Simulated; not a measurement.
Molecule: C5H9, net charge 0, doublet state. It need not be the lowest isomer of its formula. SMILES: [H]/[C]=C/CCC
Coordinates optimised at B3LYP-D3(BJ)/def2-TZVP:
```xyz
14

C      2.1466     0.2152     0.9793
C      0.9024     0.6188     0.1942
C     -0.0520    -0.5568    -0.0405
C     -1.2565    -0.1689    -0.8555
C     -2.4999    -0.2194    -0.4659
H      2.8099     1.0672     1.1378
H      1.8794    -0.1860     1.9597
H      2.7132    -0.5551     0.4505
H      0.3654     1.4092     0.7257
H      1.1959     1.0428    -0.7713
H     -0.3776    -0.9693     0.9167
H      0.4885    -1.3532    -0.5647
H     -1.0405     0.2060    -1.8630
H     -3.4775     0.0048    -0.8612
```
Charge 0, spin multiplicity 2.
Markedly spin-contaminated UHF reference, which strains HF, MP2 and, less, CCSD(T): [H]/[C]=C/CCC.

Property: enthalpy of formation at 298 K (from the atomisation energy, B3LYP-D3(BJ)/def2-TZVP harmonic zero-point and thermal terms from the program, and the atoms' enthalpies of formation in the G2/97 table; no spin-orbit terms, and no core term in the frozen-core levels), in kcal/mol. Cores are frozen in the correlated levels unless marked. Open shells are spin-unrestricted. No spin-orbit coupling. Non-relativistic. The coupled-cluster limit lacks core correlation, which all-electron functionals hold. CBS(X,Y): correlation extrapolated as X^-3; Hartree-Fock from the larger set.

```json
[
 {"level": "HF/STO-3G", "program": "unnamed code", "enthalpy of formation at 298 K (kcal/mol)": "140.5"},
 {"level": "B97M-V/def2-TZVPD", "program": "unnamed code", "enthalpy of formation at 298 K (kcal/mol)": "54.1"},
 {"level": "B3LYP-D4/def2-TZVPD", "program": "unnamed code + dftd4", "enthalpy of formation at 298 K (kcal/mol)": "52.8"},
 {"level": "CAM-B3LYP-D4/def2-TZVPD", "program": "unnamed code + dftd4", "enthalpy of formation at 298 K (kcal/mol)": "48.8"},
 {"level": "MP2/cc-pVQZ", "program": "unnamed code", "enthalpy of formation at 298 K (kcal/mol)": "60.7"},
 {"level": "MP2/CBS(cc-pVTZ,cc-pVQZ)", "program": "unnamed code", "enthalpy of formation at 298 K (kcal/mol)": "49.2"},
 {"level": "RI-MP2/cc-pVTZ", "program": "unnamed code", "enthalpy of formation at 298 K (kcal/mol)": "78.1"},
 {"level": "CCSD(T)/STO-3G", "program": "unnamed code", "enthalpy of formation at 298 K (kcal/mol)": "-3.3"},
 {"level": "CCSD(T)/cc-pVDZ", "program": "unnamed code", "enthalpy of formation at 298 K (kcal/mol)": "145.9"},
 {"level": "CCSD(T)/CBS(cc-pVTZ,cc-pVQZ)", "program": "unnamed code", "enthalpy of formation at 298 K (kcal/mol)": "57.9"}
]
```
